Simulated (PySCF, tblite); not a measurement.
# C3H3N: deprotonation, NMR shifts, part 3 of 4

tblite 0.8.0 and PySCF 2.14.0. Atoms count from 0. The steps go on from the part before.

## Step 26: NMR shifts (C3H2N−, [CH-]=CC#N): GIAO PBE0/pcSseg-1

The job: settings as JSON, then the geometry in Å.

```
{"job": {"kind": "nmr", "xc": "PBE0", "basis": "pcSseg-1", "pop": false}, "charge": -1, "multiplicity": 1}
C     -1.073643     0.320995    -0.139508
C      0.063617    -0.427776    -0.014056
C      1.375929     0.146885    -0.015390
N      2.467533     0.561926    -0.008276
H     -1.933014    -0.393827    -0.104421
H      0.111412    -1.532815     0.102694
```

Level: GIAO PBE0/pcSseg-1 NMR shielding, non-relativistic, gas phase.

Output:

```text
coarse grid: 5560 points
cycle   1  E = -169.8770146000  dE =  3.497e-01  |g| = 4.994e-01  |ddm| = 2.402e+00
cycle   2  E = -169.7999353328  dE =  7.708e-02  |g| = 7.774e-01  |ddm| = 1.820e+00
cycle   3  E = -169.9423434276  dE = -1.424e-01  |g| = 1.693e-01  |ddm| = 1.062e+00
cycle   4  E = -169.9487641568  dE = -6.421e-03  |g| = 5.269e-02  |ddm| = 1.823e-01
cycle   5  E = -169.9492603476  dE = -4.962e-04  |g| = 2.526e-02  |ddm| = 6.076e-02
cycle   6  E = -169.9494319509  dE = -1.716e-04  |g| = 3.886e-03  |ddm| = 3.026e-02
cycle   7  E = -169.9494352522  dE = -3.301e-06  |g| = 1.130e-03  |ddm| = 3.271e-03
final grid: 55360 points
cycle   8  E = -169.9726327332  dE = -8.477e-06  |g| = 4.170e-03  |ddm| = 1.666e-02
cycle   9  E = -169.9726319500  dE =  7.833e-07  |g| = 4.578e-03  |ddm| = 9.737e-03
cycle  10  E = -169.9726373051  dE = -5.355e-06  |g| = 9.184e-04  |ddm| = 4.858e-03
cycle  11  E = -169.9726374808  dE = -1.758e-07  |g| = 2.485e-04  |ddm| = 8.499e-04
cycle  12  E = -169.9726374932  dE = -1.234e-08  |g| = 6.999e-05  |ddm| = 1.883e-04
cycle  13  E = -169.9726374942  dE = -9.709e-10  |g| = 2.922e-05  |ddm| = 1.091e-04
converged SCF energy = -169.9726374942

GIAO shielding tensors (ppm)
atom      isotropic    diamagn.    paramagn.     s11        s22        s33       span
  0 C     -150.212     250.584    -400.796   -572.753    -66.400    188.517    761.270
  1 C       80.905     256.245    -175.339    -36.798    137.347    142.167    178.965
  2 C       51.649     259.010    -207.360    -65.514    -56.791    277.252    342.765
  3 N        4.487     344.156    -339.669   -145.342    -93.069    251.873    397.215
  4 H       17.768      31.073     -13.305     -4.019     26.901     30.424     34.443
  5 H       23.512      30.368      -6.856     19.955     21.404     29.176      9.221
```

Wall time 3.2 s (1 thread of Arm Neoverse N1, shared host).

No reference compound was run at this level, so shieldings alone are listed.

```csv
atoms,environment,σ (ppm)
C0,carbanion centre,-150.2
C2,nitrile carbon,51.6
C1,alkene CH,80.9
H4,hydrogen on a carbanion centre,17.77
H5,hydrogen on an alkene CH,23.51
N3,nitrile nitrogen,4.5
```

## Step 27: Spectra of the species

The job: settings as JSON, then the geometry in Å.

```
{"job": {"kind": "ac", "geom": {"xc": "PBE0", "basis": "ma-def2-SVP", "d3": "d3bj", "grid": 1}, "hess": 1, "level": {"xc": "wB97X", "basis": "ma-def2-TZVP", "d3": "d3bj", "solvents": ["ethanol", "N,N-dimethylformamide"]}, "spectra": true}, "charge": 0, "multiplicity": 1}
C     -1.026386     0.252886    -0.013748
C      0.100157    -0.469628    -0.047848
C      1.402096     0.112015     0.044966
N      2.465197     0.569280     0.119257
H     -1.007370     1.340656     0.088348
H     -2.000143    -0.236136    -0.088337
H      0.071637    -1.559236    -0.150260
```

Output:

```text
nmr C=CC#N +0: GIAO PBE0/pcSseg-1 NMR shielding, non-relativistic, gas phase
nmr C=C=C=[N-] -1: GIAO PBE0/pcSseg-1 NMR shielding, non-relativistic, gas phase
nmr [CH-]=CC#N -1: GIAO PBE0/pcSseg-1 NMR shielding, non-relativistic, gas phase
```

Wall time 11 s (1 thread of Arm Neoverse N1, shared host).

This step only lists the spectra that were run on the species above.

## Step 28: Single point (C₃H₃N): BLYP-D3(BJ)/aug-cc-pVDZ

Geometry: PBE0-D3(BJ)/ma-def2-SVP.

The job: settings as JSON, then the geometry in Å.

```
{"job": {"kind": "sp", "xc": "BLYP", "basis": "aug-cc-pVDZ", "d3": "d3bj", "grid": 2}, "charge": 0, "multiplicity": 1}
C     -1.026386     0.252886    -0.013748
C      0.100157    -0.469628    -0.047848
C      1.402096     0.112015     0.044966
N      2.465197     0.569280     0.119257
H     -1.007370     1.340656     0.088348
H     -2.000143    -0.236136    -0.088337
H      0.071637    -1.559236    -0.150260
```

Output:

```text
coarse grid: 6184 points
cycle   1  E = -170.7337343008  dE =  3.650e-01  |g| = 4.359e-01  |ddm| = 1.059e+01
cycle   2  E = -170.4741389526  dE =  2.596e-01  |g| = 1.117e+00  |ddm| = 3.039e+00
cycle   3  E = -170.7643178247  dE = -2.902e-01  |g| = 2.763e-01  |ddm| = 2.228e+00
cycle   4  E = -170.7834672950  dE = -1.915e-02  |g| = 4.202e-02  |ddm| = 6.599e-01
cycle   5  E = -170.7835093050  dE = -4.201e-05  |g| = 3.937e-02  |ddm| = 1.420e-01
cycle   6  E = -170.7839775161  dE = -4.682e-04  |g| = 8.145e-03  |ddm| = 7.099e-02
cycle   7  E = -170.7839938733  dE = -1.636e-05  |g| = 1.565e-03  |ddm| = 1.748e-02
cycle   8  E = -170.7839944639  dE = -5.906e-07  |g| = 3.653e-04  |ddm| = 3.453e-03
final grid: 60736 points
cycle   9  E = -170.8027578045  dE = -1.180e-05  |g| = 5.388e-03  |ddm| = 1.564e-01
cycle  10  E = -170.8027511947  dE =  6.610e-06  |g| = 7.417e-03  |ddm| = 3.776e-02
cycle  11  E = -170.8027641804  dE = -1.299e-05  |g| = 2.878e-03  |ddm| = 1.936e-02
cycle  12  E = -170.8027660220  dE = -1.842e-06  |g| = 5.114e-04  |ddm| = 5.148e-03
cycle  13  E = -170.8027660869  dE = -6.489e-08  |g| = 1.147e-04  |ddm| = 8.335e-04
cycle  14  E = -170.8027660893  dE = -2.395e-09  |g| = 6.541e-05  |ddm| = 2.725e-04
converged SCF energy = -170.8027660893
```

It took 6.6 s on 1 thread of Arm Neoverse N1, shared host.

## Step 29: Single point (C₃H₂N−, C=C=C=[N-]): BLYP-D3(BJ)/aug-cc-pVDZ

Geometry: PBE0-D3(BJ)/ma-def2-SVP.

The job: settings as JSON, then the geometry in Å.

```
{"job": {"kind": "sp", "xc": "BLYP", "basis": "aug-cc-pVDZ", "d3": "d3bj", "grid": 2}, "charge": -1, "multiplicity": 1}
C     -1.003162     0.276545    -0.009232
C      0.106240    -0.489743    -0.071307
C      1.373414     0.103309     0.025007
N      2.493835     0.465666     0.090287
H     -1.007795     1.380447     0.116733
H     -2.010860    -0.165235    -0.082829
```

Output:

```text
coarse grid: 5560 points
cycle   1  E = -170.0835072131  dE =  3.571e-01  |g| = 5.574e-01  |ddm| = 8.481e+00
cycle   2  E = -168.9474680004  dE =  1.136e+00  |g| = 1.548e+00  |ddm| = 1.689e+02
cycle   3  E = -170.1247837303  dE = -1.177e+00  |g| = 4.285e-01  |ddm| = 1.688e+02
cycle   4  E = -170.1818413223  dE = -5.706e-02  |g| = 1.184e-01  |ddm| = 6.915e-01
cycle   5  E = -170.1863788314  dE = -4.538e-03  |g| = 4.882e-02  |ddm| = 6.201e-01
cycle   6  E = -170.1864933302  dE = -1.145e-04  |g| = 4.620e-02  |ddm| = 2.251e-01
cycle   7  E = -170.1869549304  dE = -4.616e-04  |g| = 1.578e-02  |ddm| = 9.454e-02
cycle   8  E = -170.1870209392  dE = -6.601e-05  |g| = 3.328e-03  |ddm| = 3.631e-02
cycle   9  E = -170.1870251480  dE = -4.209e-06  |g| = 4.276e-04  |ddm| = 1.233e-02
final grid: 55360 points
cycle  10  E = -170.2059497055  dE = -6.998e-06  |g| = 5.155e-03  |ddm| = 1.797e-01
cycle  11  E = -170.2059216377  dE =  2.807e-05  |g| = 1.092e-02  |ddm| = 4.794e-02
cycle  12  E = -170.2059538389  dE = -3.220e-05  |g| = 4.198e-03  |ddm| = 3.278e-02
cycle  13  E = -170.2059579543  dE = -4.115e-06  |g| = 6.016e-04  |ddm| = 6.797e-03
cycle  14  E = -170.2059580375  dE = -8.320e-08  |g| = 1.868e-04  |ddm| = 1.311e-03
cycle  15  E = -170.2059580460  dE = -8.486e-09  |g| = 8.331e-05  |ddm| = 4.181e-04
converged SCF energy = -170.2059580460
```

Run time: 5.7 s. Hardware: 1 thread of Arm Neoverse N1, shared host.

## Step 30: Single point (C3H3N): BLYP-D3(BJ)/aug-cc-pVDZ in acetonitrile

Geometry: PBE0-D3(BJ)/ma-def2-SVP.

The job: settings as JSON, then the geometry in Å.

```
{"job": {"kind": "sp", "xc": "BLYP", "basis": "aug-cc-pVDZ", "d3": "d3bj", "grid": 2, "solvent": "acetonitrile"}, "charge": 0, "multiplicity": 1}
C     -1.026386     0.252886    -0.013748
C      0.100157    -0.469628    -0.047848
C      1.402096     0.112015     0.044966
N      2.465197     0.569280     0.119257
H     -1.007370     1.340656     0.088348
H     -2.000143    -0.236136    -0.088337
H      0.071637    -1.559236    -0.150260
```

Output:

```text
final grid: 60736 points
cycle   1  E = -170.8078706463  dE =  2.208e-03  |g| = 1.312e-01  |ddm| = 4.730e-01
cycle   2  E = -170.7682747139  dE =  3.960e-02  |g| = 4.309e-01  |ddm| = 9.225e-01
cycle   3  E = -170.8119698022  dE = -4.370e-02  |g| = 1.473e-02  |ddm| = 6.839e-01
cycle   4  E = -170.8120199715  dE = -5.017e-05  |g| = 7.881e-03  |ddm| = 3.904e-02
cycle   5  E = -170.8120360523  dE = -1.608e-05  |g| = 1.574e-03  |ddm| = 1.692e-02
cycle   6  E = -170.8120367256  dE = -6.733e-07  |g| = 2.637e-04  |ddm| = 4.702e-03
cycle   7  E = -170.8120367414  dE = -1.579e-08  |g| = 7.213e-05  |ddm| = 8.608e-04
cycle   8  E = -170.8120367428  dE = -1.410e-09  |g| = 2.135e-05  |ddm| = 2.197e-04
converged SCF energy = -170.8120367428
```

It took 3.5 s on 1 thread of Arm Neoverse N1, shared host.

## Step 31: Single point (C3H2N−, C=C=C=[N-]): BLYP-D3(BJ)/aug-cc-pVDZ in acetonitrile

Geometry: PBE0-D3(BJ)/ma-def2-SVP.

The job: settings as JSON, then the geometry in Å.

```
{"job": {"kind": "sp", "xc": "BLYP", "basis": "aug-cc-pVDZ", "d3": "d3bj", "grid": 2, "solvent": "acetonitrile"}, "charge": -1, "multiplicity": 1}
C     -1.003162     0.276545    -0.009232
C      0.106240    -0.489743    -0.071307
C      1.373414     0.103309     0.025007
N      2.493835     0.465666     0.090287
H     -1.007795     1.380447     0.116733
H     -2.010860    -0.165235    -0.082829
```

Output:

```text
final grid: 55360 points
cycle   1  E = -170.2945909049  dE = -7.040e-04  |g| = 9.252e-02  |ddm| = 1.436e+00
cycle   2  E = -170.2799436060  dE =  1.465e-02  |g| = 2.475e-01  |ddm| = 7.181e-01
cycle   3  E = -170.2970336025  dE = -1.709e-02  |g| = 2.886e-02  |ddm| = 4.421e-01
cycle   4  E = -170.2972468585  dE = -2.133e-04  |g| = 1.176e-02  |ddm| = 7.402e-02
cycle   5  E = -170.2972770431  dE = -3.018e-05  |g| = 2.973e-03  |ddm| = 2.225e-02
cycle   6  E = -170.2972794584  dE = -2.415e-06  |g| = 9.560e-04  |ddm| = 6.828e-03
cycle   7  E = -170.2972797053  dE = -2.469e-07  |g| = 1.650e-04  |ddm| = 2.321e-03
cycle   8  E = -170.2972797132  dE = -7.842e-09  |g| = 2.668e-05  |ddm| = 6.267e-04
converged SCF energy = -170.2972797132
```

Run time: 2.8 s. Hardware: 1 thread of Arm Neoverse N1, shared host.

## Step 32: Single point (C₃H₂N−, [CH-]=CC#N): BLYP-D3(BJ)/aug-cc-pVDZ

Geometry: PBE0-D3(BJ)/ma-def2-SVP.

The job: settings as JSON, then the geometry in Å.

```
{"job": {"kind": "sp", "xc": "BLYP", "basis": "aug-cc-pVDZ", "d3": "d3bj", "grid": 2}, "charge": -1, "multiplicity": 1}
C     -1.073643     0.320995    -0.139508
C      0.063617    -0.427776    -0.014056
C      1.375929     0.146885    -0.015390
N      2.467533     0.561926    -0.008276
H     -1.933014    -0.393827    -0.104421
H      0.111412    -1.532815     0.102694
```

Output:

```text
coarse grid: 5560 points
cycle   1  E = -170.0555063080  dE =  3.585e-01  |g| = 5.869e-01  |ddm| = 9.076e+00
cycle   2  E = -168.7615253339  dE =  1.294e+00  |g| = 1.576e+00  |ddm| = 1.919e+02
cycle   3  E = -170.0648381994  dE = -1.303e+00  |g| = 5.597e-01  |ddm| = 1.916e+02
cycle   4  E = -170.1575577032  dE = -9.272e-02  |g| = 1.745e-01  |ddm| = 9.629e-01
cycle   5  E = -170.1568739172  dE =  6.838e-04  |g| = 2.049e-01  |ddm| = 1.322e+00
cycle   6  E = -170.1674844339  dE = -1.061e-02  |g| = 4.949e-02  |ddm| = 1.643e+00
cycle   7  E = -170.1680581689  dE = -5.737e-04  |g| = 1.068e-02  |ddm| = 2.062e-01
cycle   8  E = -170.1680859268  dE = -2.776e-05  |g| = 3.884e-03  |ddm| = 1.048e-01
cycle   9  E = -170.1680901768  dE = -4.250e-06  |g| = 9.723e-04  |ddm| = 1.584e-02
final grid: 55360 points
cycle  10  E = -170.1866521791  dE = -2.430e-06  |g| = 6.191e-03  |ddm| = 1.860e-01
cycle  11  E = -170.1865848067  dE =  6.737e-05  |g| = 1.648e-02  |ddm| = 2.489e-01
cycle  12  E = -170.1866594708  dE = -7.466e-05  |g| = 4.231e-03  |ddm| = 1.720e-01
cycle  13  E = -170.1866638592  dE = -4.388e-06  |g| = 4.778e-04  |ddm| = 1.809e-02
cycle  14  E = -170.1866639103  dE = -5.108e-08  |g| = 2.339e-04  |ddm| = 5.839e-03
cycle  15  E = -170.1866639252  dE = -1.494e-08  |g| = 5.397e-05  |ddm| = 8.909e-04
cycle  16  E = -170.1866639261  dE = -8.200e-10  |g| = 1.032e-05  |ddm| = 5.986e-04
converged SCF energy = -170.1866639261
```

Wall time 6.2 s (1 thread of Arm Neoverse N1, shared host).

## Step 33: Single point (C3H2N−, [CH-]=CC#N): BLYP-D3(BJ)/aug-cc-pVDZ in acetonitrile

Geometry: PBE0-D3(BJ)/ma-def2-SVP.

The job: settings as JSON, then the geometry in Å.

```
{"job": {"kind": "sp", "xc": "BLYP", "basis": "aug-cc-pVDZ", "d3": "d3bj", "grid": 2, "solvent": "acetonitrile"}, "charge": -1, "multiplicity": 1}
C     -1.073643     0.320995    -0.139508
C      0.063617    -0.427776    -0.014056
C      1.375929     0.146885    -0.015390
N      2.467533     0.561926    -0.008276
H     -1.933014    -0.393827    -0.104421
H      0.111412    -1.532815     0.102694
```

Output:

```text
final grid: 55360 points
cycle   1  E = -170.2759459302  dE = -1.572e-03  |g| = 7.849e-02  |ddm| = 4.879e+00
cycle   2  E = -170.2669909586  dE =  8.955e-03  |g| = 1.892e-01  |ddm| = 8.043e-01
cycle   3  E = -170.2778051252  dE = -1.081e-02  |g| = 1.773e-02  |ddm| = 5.072e-01
cycle   4  E = -170.2778993501  dE = -9.422e-05  |g| = 3.259e-03  |ddm| = 4.601e-02
cycle   5  E = -170.2779010466  dE = -1.696e-06  |g| = 2.459e-03  |ddm| = 1.268e-02
cycle   6  E = -170.2779023991  dE = -1.353e-06  |g| = 9.354e-04  |ddm| = 6.097e-03
cycle   7  E = -170.2779025845  dE = -1.854e-07  |g| = 2.521e-04  |ddm| = 3.188e-03
cycle   8  E = -170.2779026002  dE = -1.568e-08  |g| = 2.550e-05  |ddm| = 1.008e-03
cycle   9  E = -170.2779026004  dE = -1.897e-10  |g| = 3.699e-06  |ddm| = 3.077e-04
converged SCF energy = -170.2779026004
```

Run time: 3 s. Hardware: 1 thread of Arm Neoverse N1, shared host.

## Step 34: Deprotonation: BLYP-D3(BJ)/aug-cc-pVDZ

This step combines the energies above: geometries from PBE0-D3(BJ)/ma-def2-SVP, zero-point and thermal terms from PBE0-D3(BJ)/ma-def2-SVP.

The job: settings as JSON, then the geometry in Å.

```
{"job": {"kind": "ac", "geom": {"xc": "PBE0", "basis": "ma-def2-SVP", "d3": "d3bj", "grid": 1}, "hess": 1, "level": {"xc": "BLYP", "basis": "aug-cc-pVDZ", "d3": "d3bj", "solvents": ["acetonitrile"]}}, "charge": 0, "multiplicity": 1}
C     -1.026386     0.252886    -0.013748
C      0.100157    -0.469628    -0.047848
C      1.402096     0.112015     0.044966
N      2.465197     0.569280     0.119257
H     -1.007370     1.340656     0.088348
H     -2.000143    -0.236136    -0.088337
H      0.071637    -1.559236    -0.150260
```

Output (the driver's rows laid out field by field):

```text
deprotonation site by site, BLYP-D3(BJ)/aug-cc-pVDZ // PBE0-D3(BJ)/ma-def2-SVP

row 1
  formula                 C3H2N
  charge                  -1
  multiplicity            1
  smiles                  C=C=C=[N-]
  kept                    yes
  pieces                  1
  point_group             Cs
  atom                    1
  element                 C
  electronic              1566.92
  enthalpy                1536.47
  free_energy             1504.9
  solution                acetonitrile 1289.48
  share_gas               1.0
  share_solution          acetonitrile 1.0

row 2
  formula                 C3H2N
  charge                  -1
  multiplicity            1
  smiles                  [CH-]=CC#N
  kept                    yes
  pieces                  1
  point_group             Cs
  atom                    0
  element                 C
  electronic              1617.58
  enthalpy                1585.58
  free_energy             1554.18
  solution                acetonitrile 1338.97
  share_gas               2.326e-09
  share_solution          acetonitrile 2.137e-09
```

It took 28 s on 1 thread of Arm Neoverse N1, shared host.

Energy needed to remove a proton (kJ/mol, gas phase, 298 K for the thermal columns):

```csv
site,product,electronic,enthalpy,free energy
C1,C=C=C=[N-],1566.9,1536.5,1504.9
C0,[CH-]=CC#N,1617.6,1585.6,1554.2
```

Free energies in a continuum (kJ/mol, same sign; the bare proton is left unsolvated, so these are no solution acidities or basicities): acetonitrile: C1 1289.5, C0 1339.0.

## Step 35: Single point (C₃H₃N): wB97X-D3(BJ)/def2-TZVPP

Geometry: PBE0-D3(BJ)/ma-def2-SVP.

The job: settings as JSON, then the geometry in Å.

```
{"job": {"kind": "sp", "xc": "wB97X", "basis": "def2-TZVPP", "d3": "d3bj", "grid": 4}, "charge": 0, "multiplicity": 1}
C     -1.026386     0.252886    -0.013748
C      0.100157    -0.469628    -0.047848
C      1.402096     0.112015     0.044966
N      2.465197     0.569280     0.119257
H     -1.007370     1.340656     0.088348
H     -2.000143    -0.236136    -0.088337
H      0.071637    -1.559236    -0.150260
```

Output:

```text
coarse grid: 6184 points
cycle   1  E = -170.9105517344  dE =  4.920e-01  |g| = 4.763e-01  |ddm| = 2.104e+00
cycle   2  E = -170.8591756020  dE =  5.138e-02  |g| = 7.454e-01  |ddm| = 9.291e-01
cycle   3  E = -170.9726041569  dE = -1.134e-01  |g| = 3.317e-02  |ddm| = 5.163e-01
cycle   4  E = -170.9730091677  dE = -4.050e-04  |g| = 1.029e-02  |ddm| = 6.407e-02
cycle   5  E = -170.9730398873  dE = -3.072e-05  |g| = 6.053e-03  |ddm| = 1.490e-02
cycle   6  E = -170.9730493147  dE = -9.427e-06  |g| = 1.095e-03  |ddm| = 6.688e-03
final grid: 160824 points
cycle   7  E = -170.9608295801  dE = -2.637e-05  |g| = 1.825e-03  |ddm| = 5.608e-02
cycle   8  E = -170.9608300330  dE = -4.530e-07  |g| = 1.321e-03  |ddm| = 4.105e-03
cycle   9  E = -170.9608303629  dE = -3.298e-07  |g| = 5.585e-04  |ddm| = 1.027e-03
cycle  10  E = -170.9608304242  dE = -6.136e-08  |g| = 2.131e-04  |ddm| = 4.338e-04
cycle  11  E = -170.9608304337  dE = -9.497e-09  |g| = 3.015e-05  |ddm| = 1.864e-04
converged SCF energy = -170.9608304337
```

Wall time 11 s (1 thread of Arm Neoverse N1, shared host); peak memory 0.59 GiB.

## Step 36: Single point (C3H2N−, C=C=C=[N-]): wB97X-D3(BJ)/def2-TZVPP

Geometry: PBE0-D3(BJ)/ma-def2-SVP.

The job: settings as JSON, then the geometry in Å.

```
{"job": {"kind": "sp", "xc": "wB97X", "basis": "def2-TZVPP", "d3": "d3bj", "grid": 4}, "charge": -1, "multiplicity": 1}
C     -1.003162     0.276545    -0.009232
C      0.106240    -0.489743    -0.071307
C      1.373414     0.103309     0.025007
N      2.493835     0.465666     0.090287
H     -1.007795     1.380447     0.116733
H     -2.010860    -0.165235    -0.082829
```

Output:

```text
coarse grid: 5560 points
cycle   1  E = -170.2872487682  dE =  3.698e-01  |g| = 4.840e-01  |ddm| = 2.092e+00
cycle   2  E = -170.2884214753  dE = -1.173e-03  |g| = 5.881e-01  |ddm| = 1.714e+00
cycle   3  E = -170.3570192862  dE = -6.860e-02  |g| = 8.641e-02  |ddm| = 7.476e-01
cycle   4  E = -170.3587056561  dE = -1.686e-03  |g| = 4.203e-02  |ddm| = 1.236e-01
cycle   5  E = -170.3591946807  dE = -4.890e-04  |g| = 1.213e-02  |ddm| = 8.330e-02
cycle   6  E = -170.3592397805  dE = -4.510e-05  |g| = 3.036e-03  |ddm| = 3.110e-02
cycle   7  E = -170.3592468166  dE = -7.036e-06  |g| = 1.533e-03  |ddm| = 1.995e-02
final grid: 145120 points
cycle   8  E = -170.3472864484  dE = -2.127e-05  |g| = 2.152e-03  |ddm| = 4.973e-02
cycle   9  E = -170.3472870420  dE = -5.937e-07  |g| = 1.885e-03  |ddm| = 6.134e-03
cycle  10  E = -170.3472878884  dE = -8.464e-07  |g| = 3.374e-04  |ddm| = 1.933e-03
cycle  11  E = -170.3472879291  dE = -4.075e-08  |g| = 2.829e-04  |ddm| = 1.360e-03
cycle  12  E = -170.3472879511  dE = -2.201e-08  |g| = 7.717e-05  |ddm| = 5.711e-04
cycle  13  E = -170.3472879547  dE = -3.549e-09  |g| = 3.333e-05  |ddm| = 3.356e-04
converged SCF energy = -170.3472879547
```

It took 10 s on 1 thread of Arm Neoverse N1, shared host.

## Step 37: Single point (C₃H₃N): wB97X-D3(BJ)/def2-TZVPP in toluene

Geometry: PBE0-D3(BJ)/ma-def2-SVP.

The job: settings as JSON, then the geometry in Å.

```
{"job": {"kind": "sp", "xc": "wB97X", "basis": "def2-TZVPP", "d3": "d3bj", "grid": 4, "solvent": "toluene"}, "charge": 0, "multiplicity": 1}
C     -1.026386     0.252886    -0.013748
C      0.100157    -0.469628    -0.047848
C      1.402096     0.112015     0.044966
N      2.465197     0.569280     0.119257
H     -1.007370     1.340656     0.088348
H     -2.000143    -0.236136    -0.088337
H      0.071637    -1.559236    -0.150260
```

Output:

```text
final grid: 160824 points
cycle   1  E = -170.9654180676  dE = -3.302e-04  |g| = 2.895e-02  |ddm| = 7.973e-02
cycle   2  E = -170.9653029512  dE =  1.151e-04  |g| = 3.840e-02  |ddm| = 4.593e-02
cycle   3  E = -170.9655972234  dE = -2.943e-04  |g| = 2.861e-03  |ddm| = 2.167e-02
cycle   4  E = -170.9656004010  dE = -3.178e-06  |g| = 1.632e-03  |ddm| = 7.835e-03
cycle   5  E = -170.9656012304  dE = -8.294e-07  |g| = 2.125e-04  |ddm| = 4.202e-03
cycle   6  E = -170.9656012700  dE = -3.959e-08  |g| = 1.167e-04  |ddm| = 1.199e-03
cycle   7  E = -170.9656012791  dE = -9.049e-09  |g| = 3.046e-05  |ddm| = 4.418e-04
converged SCF energy = -170.9656012791
```

Wall time 13 s (1 thread of Arm Neoverse N1, shared host); peak memory 0.61 GiB.

## Step 38: Single point (C₃H₂N−, C=C=C=[N-]): wB97X-D3(BJ)/def2-TZVPP in toluene

Geometry: PBE0-D3(BJ)/ma-def2-SVP.

The job: settings as JSON, then the geometry in Å.

```
{"job": {"kind": "sp", "xc": "wB97X", "basis": "def2-TZVPP", "d3": "d3bj", "grid": 4, "solvent": "toluene"}, "charge": -1, "multiplicity": 1}
C     -1.003162     0.276545    -0.009232
C      0.106240    -0.489743    -0.071307
C      1.373414     0.103309     0.025007
N      2.493835     0.465666     0.090287
H     -1.007795     1.380447     0.116733
H     -2.010860    -0.165235    -0.082829
```

Output:

```text
final grid: 145120 points
cycle   1  E = -170.4026191817  dE = -4.891e-04  |g| = 1.615e-02  |ddm| = 2.418e-01
cycle   2  E = -170.4026777775  dE = -5.860e-05  |g| = 1.276e-02  |ddm| = 4.977e-02
cycle   3  E = -170.4027203486  dE = -4.257e-05  |g| = 2.811e-03  |ddm| = 1.763e-02
cycle   4  E = -170.4027255197  dE = -5.171e-06  |g| = 1.323e-03  |ddm| = 1.453e-02
cycle   5  E = -170.4027263332  dE = -8.135e-07  |g| = 6.568e-04  |ddm| = 4.440e-03
cycle   6  E = -170.4027264792  dE = -1.459e-07  |g| = 2.187e-04  |ddm| = 1.632e-03
cycle   7  E = -170.4027265077  dE = -2.850e-08  |g| = 6.600e-05  |ddm| = 1.016e-03
cycle   8  E = -170.4027265114  dE = -3.749e-09  |g| = 2.677e-05  |ddm| = 3.352e-04
converged SCF energy = -170.4027265114
```

It took 12 s on 1 thread of Arm Neoverse N1, shared host; peak memory 0.59 GiB.

(Continued in part 4 of 4.)
